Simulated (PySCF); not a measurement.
Compounds:
1. `C(C(=CC(=C)C)C=O)=O`, C$_{7}$H$_{8}$O$_{2}$
2. `C1=CC(=O)C(CC)C1=O`, C$_{7}$H$_{8}$O$_{2}$
3. `C1(=C)C[C@H](C(=O)O)C1=C`, C$_{7}$H$_{8}$O$_{2}$
4. maleonitrile, C$_{4}$H$_{2}$N$_{2}$
5. SMILES C#CC#C/C=C\C#CC, C$_{9}$H$_{6}$
6. `C=C[Si@@H](N=C)N([SiH3])[SiH3]`, C$_{3}$H$_{12}$N$_{2}$Si$_{3}$
7. SMILES C=C(Cl)C(=O)C#CC, C$_{6}$H$_{5}$ClO

Computational details: NMR shieldings at PBE0/pcSseg-1/GIAO, GFN2-xTB structure, in PySCF 2.14.0 with density-fitted response routines (rapidly exchanging positions averaged, non-relativistic Hamiltonian, no solvent model, single conformer).

Chemical shifts δ = σref − σ; ¹H and ¹³C against TMS, all at this level. Acid and N–H amide carbonyl carbons lie up to 10 ppm further downfield in solution (hydrogen bonding). Shifts are as computed. Against solution values, carbons near 30 ppm lie about +3 ppm off and those near 130 ppm about +5 ppm; carbons on Cl a further +6 ppm. Of 1211 compounds with measured shifts, 218 miss one by over three times the rms of a fit or turn the order of signals round; such compounds aren't used in these exercises. Carbons bonded to Cl come out too deshielded. OH and NH positions are gas-phase values without hydrogen bonding to other molecules.

**Question.** Which show a ¹H signal between 3 and 4.5 ppm from a carbon-bound hydrogen?

**Answer.** 3 (3.66, 3.46: hydrogen on an sp3 CH α to a carbonyl, hydrogen on an allylic sp3 CH2).

**Question.** Which show a ¹³C signal between 60 and 100 ppm?

**Answer.** 5 (94.5, 85.1, 84.3, 76.7: alkyne carbon, terminal alkyne carbon); 7 (85.0: alkyne carbon).

**Question.** Which show a ¹³C signal above 185 ppm?

**Answer.** 1 (198.4, 194.9: aldehyde carbonyl carbon); 2 (211.8: ketone carbonyl carbon).

**Question.** Which give exactly 6 ¹³C signals?

**Answer.** 7 (δ 175.6, 150.3, 129.9, 109.7, 85.0, 5.6).

Cost: 7 timed runs behind this (PBE0/pcSseg-1 NMR shielding; inputs of 8 to 20 atoms) needed 5.2 to 70 s of wall time each (median 38 s), on one thread of various AMD EPYC, Arm Neoverse and Intel Xeon processors (where recorded). Some hosts were shared with other jobs.
